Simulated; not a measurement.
A nudged elastic band was laid between two geometries of AlH4NO (7 atoms, charge 0, multiplicity 1).

Level of theory: RKS PBE-D4/cc-pVDZ.

- movable images: 5
- climbing image: yes
- spring: 5.0 eV/Å²
- optimiser: quadratic models (default)
- start path: through a guess of the saddle point
- force threshold: 0.05 eV/Å
- iteration limit: 60
- end points: relaxed

Initial state:

```xyz
7
Properties=species:S:1:pos:R:3
Al 0.130 -0.271 0.254
H -0.012 -0.736 1.777
O 1.665 0.003 -0.540
H 2.480 -0.137 -0.026
N -1.318 0.003 -0.763
H -2.283 -0.114 -0.445
H -1.302 0.300 -1.741
```

Final state:

```xyz
7
Properties=species:S:1:pos:R:3
Al -0.571 0.844 0.897
H 1.645 -0.763 0.937
O 1.339 -0.153 0.234
H 0.638 -0.671 -0.289
N -1.016 -0.080 -0.731
H -1.980 -0.410 -0.885
H -0.695 0.281 -1.645
```

Which bonds break or form, and what moves?

Bonds broken: Al1–H2. Bonds formed: H2–O3.

What energy profile does the band end with?

The forces met the threshold. The highest image is number 3 of 0 to 6, 245.3 kJ/mol above the first end and 105.2 kJ/mol above the last; the last end lies 140.1 kJ/mol above the first. Neighbouring images differ by up to 1.4 eV, so the band resolves the path poorly. A vibrational analysis at the climbing image gives one clearly imaginary mode, 1209i cm⁻¹: a first-order saddle point. The orbitals stay closed-shell, which can raise the energy where a bond breaks towards radicals; this wasn't checked here.

| image | path coordinate (Å) | energy (kJ/mol) | Al1–H2 (Å) | H2–O3 (Å) |
| --- | --- | --- | --- | --- |
| 0 | 0.00 | 0.0 | 1.60 | 2.95 |
| 1 | 0.71 | 16.9 | 1.59 | 2.80 |
| 2 | 1.42 | 112.2 | 1.59 | 2.19 |
| 3 | 2.13 | 245.3 | 1.71 | 1.41 |
| 4 | 2.96 | 150.4 | 2.43 | 0.99 |
| 5 | 3.78 | 143.2 | 2.70 | 0.98 |
| 6 | 4.61 | 140.1 | 2.74 | 0.98 |

What is the geometry of the highest image?


```xyz
7
Properties=species:S:1:pos:R:3
Al -0.351 -0.153 0.648
H 1.130 -0.492 1.431
O 1.496 0.193 0.252
H 1.981 -0.370 -0.398
N -1.390 -0.135 -0.839
H -2.403 -0.289 -0.850
H -1.102 0.294 -1.727
```

The band took 24 iterations and about 2.5 core-minutes.

The run took 2.5 min on 1 thread of Arm Neoverse V2 (shared host), peak memory 0.11 GiB.
